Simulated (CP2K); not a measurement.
# PM3 run of C2H6Si (SMILES C[Si]C)

Aim: the vertical electron affinity of C2H6Si at PM3, from 2 runs. 

The calculation is run with CP2K 2026.2.

## Step 1: The molecule

C2H6Si: 9 atoms, total charge 0, spin state singlet. As SMILES, `C[Si]C`. The coordinates come from a PBE0-D4/def2-TZVP relaxation.

Bond lengths: C1–Si2 1.896 Å, Si2–C3 1.896 Å, C1–H4 1.102 Å, C1–H5 1.091 Å, C1–H6 1.095 Å, C3–H7 1.095 Å, C3–H8 1.091 Å, C3–H9 1.102 Å. Some angles: C1–Si2–C3 97.8°, Si2–C1–H4 105.3°, Si2–C1–H5 113.7°, Si2–C1–H6 114.0°, Si2–C3–H7 113.9°, Si2–C3–H8 113.7°, Si2–C3–H9 105.3°, H4–C1–H5 107.1°, H4–C1–H6 106.4°, H5–C1–H6 109.8°.

## Step 2: The energy at PM3

Contents of molecule.xyz:

```xyz
9

C     -0.527400     1.047300    -0.805300
Si     0.896800    -0.199700    -0.912800
C      0.601900    -1.069400     0.746000
H     -1.430700     0.480400    -1.082200
H     -0.439700     1.875000    -1.511000
H     -0.703500     1.436700     0.202600
H     -0.455600    -1.193000     1.001000
H      1.117900    -2.026600     0.837300
H      1.028800    -0.397000     1.507100
```

Contents of run.inp:

```
&GLOBAL
  PROJECT run
  RUN_TYPE ENERGY
  PRINT_LEVEL MEDIUM
&END GLOBAL

&FORCE_EVAL
  METHOD QUICKSTEP
  &DFT
    CHARGE 0
    MULTIPLICITY 1
    &QS
      METHOD PM3
      EPS_DEFAULT 1.0E-10
      &SE
        &COULOMB
          CUTOFF [angstrom] 50
          RC_RANGE [angstrom] 0
        &END COULOMB
        &EXCHANGE
          CUTOFF [angstrom] 50
          RC_RANGE [angstrom] 0
        &END EXCHANGE
      &END SE
    &END QS
    &POISSON
      PERIODIC NONE
      POISSON_SOLVER ANALYTIC
    &END POISSON
    &SCF
      SCF_GUESS ATOMIC
      EPS_SCF 1.0E-07
      MAX_SCF 80
      ADDED_MOS 4
      &DIAGONALIZATION
        ALGORITHM STANDARD
      &END DIAGONALIZATION
      &MIXING
        METHOD DIRECT_P_MIXING
        ALPHA 0.4
      &END MIXING
    &END SCF
    &PRINT
      &MOMENTS
        PERIODIC F
        REFERENCE COM
        MAX_MOMENT 1
      &END MOMENTS
      &MO ON
        ENERGIES T
        OCCUPATION_NUMBERS T
        NDIGITS 6
        &EACH
          QS_SCF 0
        &END EACH
        ADD_LAST NUMERIC
      &END MO
      &HIRSHFELD OFF
      &END HIRSHFELD
    &END PRINT
  &END DFT
  # atoms, cell and kinds
  &SUBSYS
    &CELL
      ABC [angstrom] 18.5 19.9 19
      PERIODIC NONE
    &END CELL
    &TOPOLOGY
      COORD_FILE_NAME molecule.xyz
      COORD_FILE_FORMAT XYZ
      &CENTER_COORDINATES
      &END CENTER_COORDINATES
    &END TOPOLOGY
  &END SUBSYS
&END FORCE_EVAL
```

Run with:

```
$ OMP_NUM_THREADS=1 cp2k.psmp -i run.inp > run.out 2>&1
```

Standard output:

```text
CP2K| version string:                                       CP2K version 2026.2
[...]
 GLOBAL| Method name                                                        CP2K
[...]
 GLOBAL| Run type                                                         ENERGY
[...]
                             - Atoms:                                          9
[...]
                             - Spherical basis functions:                     18
[...]
 Number of electrons:                                                         18
[...]
     1 P_Mix/Diag. 0.40E+00    0.0     0.81012283       -10.0042469108 -1.00E+01
[...]
    17 DIIS/Diag.  0.49E-07    0.0     0.00000006       -14.7204010307 -1.63E-13
  *** SCF run converged in    17 steps ***
  Core-core repulsion energy [eV]:                            772.88462004503037
  Core Hamiltonian energy [eV]:                              -586.02438334978069
  Two-electron integral energy [eV]:                        -1174.84543932819747
  Electronic energy [eV]:                                   -1173.44710301387954
  Total energy [eV]:                                         -400.56248296884911
  Atomic reference energy [eV]:                               401.76532953922055
  Heat of formation [kcal/mol]:                                27.73830306818661
[...]
 SE_DIPOLE| Moment [Debye]          1.51697849      -0.33238156      -1.55608883
 SE_DIPOLE| Derivative [a.u.]       0.00000000       0.00000000       0.00000000
 ENERGY| Total FORCE_EVAL ( QS ) energy [hartree]            -14.720401030700899
[...]
```

Wall time 0.44 s (1 thread of Arm Neoverse N1, shared host); peak memory 0.14 GiB.

## Step 3: The doublet anion

molecule.xyz is that of step 2.

Changes to run.inp since step 2:

```diff
@@ -1,3 +1,3 @@
 &GLOBAL
-  PROJECT run
+  PROJECT_NAME run
   RUN_TYPE ENERGY
@@ -7,6 +7,7 @@
 &FORCE_EVAL
-  METHOD QUICKSTEP
+  METHOD Quickstep
   &DFT
-    CHARGE 0
-    MULTIPLICITY 1
+    CHARGE -1
+    MULTIPLICITY 2
+    UKS T
     &QS
@@ -25,2 +26,3 @@
     &END QS
+    ! no periodic images
     &POISSON
@@ -29,2 +31,3 @@
     &END POISSON
+    ! SCF settings
     &SCF
@@ -32,4 +35,3 @@
       EPS_SCF 1.0E-07
-      MAX_SCF 80
-      ADDED_MOS 4
+      MAX_SCF 150
       &DIAGONALIZATION
@@ -42,2 +44,3 @@
     &END SCF
+    ! extra output
     &PRINT
@@ -61,6 +64,6 @@
   &END DFT
-  # atoms, cell and kinds
   &SUBSYS
+    ! vacuum box
     &CELL
-      ABC [angstrom] 18.5 19.9 19
+      ABC 18.5 19.9 19
       PERIODIC NONE
```

Run with:

```
$ OMP_NUM_THREADS=1 cp2k.psmp -i run.inp > run.out 2>&1
```

Standard output:

```text
CP2K| version string:                                       CP2K version 2026.2
[...]
 GLOBAL| Method name                                                        CP2K
[...]
 GLOBAL| Run type                                                         ENERGY
[...]
                             - Atoms:                                          9
[...]
                             - Spherical basis functions:                     18
[...]
 Number of electrons:                                                         10
[...]
     1 P_Mix/Diag. 0.40E+00    0.0     0.41414142       -10.1476011585 -1.01E+01
[...]
    25 DIIS/Diag.  0.10E-06    0.0     0.00000006       -14.7948674975 -2.34E-13
  *** SCF run converged in    25 steps ***
  Core-core repulsion energy [eV]:                            772.88462004503037
  Core Hamiltonian energy [eV]:                              -603.85042435569994
  Two-electron integral energy [eV]:                        -1143.24602853906686
  Electronic energy [eV]:                                   -1175.47343862523348
  Total energy [eV]:                                         -402.58881858020311
  Atomic reference energy [eV]:                               401.76532953922055
  Heat of formation [kcal/mol]:                               -18.99010992320595
[...]
 SE_DIPOLE| Moment [Debye]          3.38236281      -0.74189978      -3.47421269
 SE_DIPOLE| Derivative [a.u.]       0.00000000       0.00000000       0.00000000
 ENERGY| Total FORCE_EVAL ( QS ) energy [hartree]            -14.794867497457449
[...]
```

Wall time 0.46 s (1 thread of Arm Neoverse N1, shared host); peak memory 0.13 GiB.

## Step 4: Outcome

Level: PM3.

| quantity | value |
| --- | --- |
| singlet C2H6Si: total energy | -14.72040 Eh |
| singlet C2H6Si: dipole moment | 2.20 D |
| singlet C2H6Si: HOMO energy | -7.86 eV |
| singlet C2H6Si: LUMO energy | -1.91 eV |
| singlet C2H6Si: HOMO–LUMO gap | 5.94 eV |
| singlet C2H6Si: heat of formation | 27.7 kcal/mol |
| doublet anion: total energy | -14.79487 Eh |
| doublet anion: HOMO energy (highest over α and β) | -2.13 eV |
| doublet anion: heat of formation | -19.0 kcal/mol |
| vertical electron affinity (to the doublet anion) | 2.026 eV |

In words: At fixed nuclei the extra electron is bound by 2.03 eV (196 kJ/mol). A minimal valence basis can't be trusted even for the sign of an electron affinity. Mulliken charges (singlet C2H6Si) run from -0.38 on C1 to +0.38 on Si2. Mulliken charges (doublet anion) run from -0.57 on Si2 to +0.04 on H8.
